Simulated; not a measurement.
## HBBe, singlet along the distance B1-H3

Starting geometry (PBE0/def2-TZVP stationary point for this spin, not checked as a minimum):

```xyz
3

B     0.0000   -0.1681    0.7842
Be    0.0000    0.1135   -1.1114
H     0.0000    0.7885    1.5268
```

From there H3 moves along the line of the two atoms named below, all else staying in place; atoms are numbered as listed. Energies are in eV, counted from the starting geometry at the same level.

Basis cc-pVDZ. Correlated methods freeze the noble-gas cores. R marks a restricted (for open shells ROHF) determinant. Active spaces: valence = (6e, 9o) chosen from the atoms' valence shells.

Runs in a small pair space aren't shown, since their orbitals change along the scan. A value is left out where its run failed or describes another state than the reference as far as symmetry and spin tell, or, spin-broken singlets apart, can't be checked.

Full CI is exact within this basis and frozen core; it isn't the basis-set limit.

```
distance B1-H3 (Å)  full CI  unpaired electrons (full CI)  error RHF  error RMP2  error RCCSD(T)  error RCCSDT  error NEVPT2 (valence space)  error MRCISD (valence space)
             0.985    0.983                          0.91     -0.067      -0.012           0.000         0.000                         0.027                         0.001
             1.081    0.297                          0.90     -0.044      -0.010           0.000         0.000                         0.016                         0.000
             1.211    0.000                          0.89      0.000       0.000           0.000         0.000                         0.000                         0.000
             1.342    0.115                          0.88      0.056       0.017           0.000         0.000                        -0.017                         0.000
             1.462    0.406                          0.88      0.116       0.040           0.001         0.000                        -0.033                        -0.001
             1.644    0.981                          0.88      0.223       0.089           0.003         0.000                        -0.056                        -0.002
             1.986    2.045                          0.95      0.492       0.239           0.012         0.001                        -0.090                        -0.006
             2.186    2.536                          1.06      0.694       0.367           0.017         0.001                        -0.102                        -0.009
             2.635    3.224                          1.60      1.260       0.756          -0.001         0.001                        -0.120                        -0.020
             3.195    3.525                          2.31      2.043       1.279         -0.208*       -0.002*                        -0.128                        -0.028
             4.108    3.608                          2.60      3.010       1.598         -0.695*        0.008*                             –                             –
```

An asterisk marks runs whose energy the program itself flagged as in doubt.

Unpaired electrons are Σ n²(2−n)² over natural occupations. Errors are those of relative energies. In total energy the starting point itself misses full CI by: RHF 4.463, RMP2 1.427, RCCSD(T) 0.050, RCCSDT 0.019, NEVPT2 (valence space) 0.434, MRCISD (valence space) 0.070 eV.

Spread of the error over the points with a reference, to 4.108 Å (largest less smallest): RCCSDT 0.009, MRCISD (valence space) 0.029 (10 of 11 points), NEVPT2 (valence space) 0.155 (10 of 11 points), RCCSD(T) 0.712, RMP2 1.610, RHF 3.077 eV.

Going outwards, the relative energy of RHF first misses by more than 0.043 eV (1 kcal/mol) at 1.342 Å.

Going outwards, the relative energy of RMP2 first misses by more than 0.043 eV (1 kcal/mol) at 1.644 Å.

Going outwards, the relative energy of NEVPT2 (valence space) first misses by more than 0.043 eV (1 kcal/mol) at 1.644 Å.

RHF keeps both spins in the same orbitals, so it can't give open-shell fragments and ends 3.010 eV too high at 4.108 Å. RCCSD(T) turns over: its perturbative term grows as the gap closes, and it ends 0.695 eV too low at 4.108 Å.

Cost: 242 timed runs behind this (inputs of 3 atoms) took 0.18 to 86 s of wall time each (median 2.2 s), on one thread of AMD EPYC 7B13. Of these: PBE0/cc-pVDZ (22 runs), 0.27 to 4.8 s each; CCSD(T)/cc-pVDZ (22 runs), 0.36 to 7.5 s each; PBE/cc-pVDZ (11 runs), 2.5 to 7.5 s each. Launch command: `dft run in.yaml --threads 1 --pin off --events-out ev --progress --plain --max-ram 2393MiB`. Each time covers all that its run computed. The hosts were shared with other jobs. The program was a development build.
